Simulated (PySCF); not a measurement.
C4H6F2.
Numbering: `[CH3:1]/[CH:2]=[C:3](/[F:4])[CH2:5][F:6]` (hydrogens: H7, H8, H9 on C1; H10 on C2; H11, H12 on C5)

Torsions of this conformer, `[CH3:1]/[CH:2]=[C:3](/[F:4])[CH2:5][F:6]`: C2–C3–C5–F6 -1°.

The closed-shell ground state was solved at several levels (PySCF, density fitting, gas phase, non-relativistic). Isolated species at its PBE0-D3(BJ)/def2-SVP geometry (one conformer only).

| level | basis functions | HOMO (eV) | LUMO (eV) | gap (eV) | dipole (D) |
| --- | --- | --- | --- | --- | --- |
| PBE0/STO-3G | 36 | -4.36 | 3.88 | 8.24 | 0.28 |
| PBE0/pcSseg-2 | 300 | -7.14 | 0.40 | 7.54 | 0.20 |
| PBE0/pcSseg-0 | 66 | -7.23 | 0.51 | 7.74 | 0.06 |
| B97-2/pcSseg-2 | 300 | -6.89 | 0.35 | 7.24 | 0.20 |
| PBE0/def2-SVP | 114 | -7.03 | 0.65 | 7.68 | 0.10 |
| B97-D/pcSseg-2 | 300 | -5.90 | -0.51 | 5.39 | 0.17 |
| PBE0/def2-TZVP | 222 | -7.11 | 0.49 | 7.60 | 0.17 |
| B3LYP/pcJ-0 | 96 | -6.98 | 0.26 | 7.24 | 0.09 |
| B97-2/pcJ-1 | 222 | -6.88 | 0.44 | 7.32 | 0.13 |

Task: What might B3LYP/def2-TZVP (222 basis functions) give for the same quantities?

Result: HOMO -6.91 eV, LUMO 0.22 eV, gap 7.13 eV, dipole 0.18 D.

Task: Over all these levels, which gives the widest orbital gap and which the narrowest?

Result: PBE0/STO-3G (global hybrid, 25 % exact exchange) has the widest, 8.24 eV, and B97-D/pcSseg-2 (GGA) the narrowest, 5.39 eV. Functional and basis both differ between the two, so the spread mixes both effects.

Task: How much does the basis alone move the frontier levels among the 5 PBE0 rows?

Result: The HOMO by 2.87 eV and the LUMO by 3.48 eV. By rising basis size (HOMO, LUMO in eV): STO-3G -4.36, 3.88; pcSseg-0 -7.23, 0.51; def2-SVP -7.03, 0.65; def2-TZVP -7.11, 0.49; pcSseg-2 -7.14, 0.40.

Task: In the pcSseg-2 basis, how does the gap go with the fixed share of exact exchange?

Result: B97-D (0 %) 5.39 eV; B97-2 (21 %) 7.24 eV; PBE0 (25 %) 7.54 eV. Each rise in the share widens the gap here.

Task: How far do the dipole and the HOMO energy spread over the levels?

Result: The dipole runs from 0.06 to 0.28 D (mean 0.16 D) and the HOMO from -7.23 to -4.36 eV.

Cost: 10 timed runs behind this (inputs of 12 atoms) took 2.4 to 67 s of wall time each (median 34 s), on one thread of Arm Neoverse V2. For example: PBE0/STO-3G NMR shielding, 2.4 s; B3LYP/pcJ-0 indirect spin-spin coupling, 8.8 s; B97-2/pcJ-1 indirect spin-spin coupling, 33 s; PBE0/def2-TZVP NMR shielding, 35 s; B3LYP/def2-TZVP indirect spin-spin coupling, 57 s; PBE0/pcSseg-2 NMR shielding, 67 s. The times give a sense of scale, and aren't a controlled comparison. The hosts were shared with other jobs.
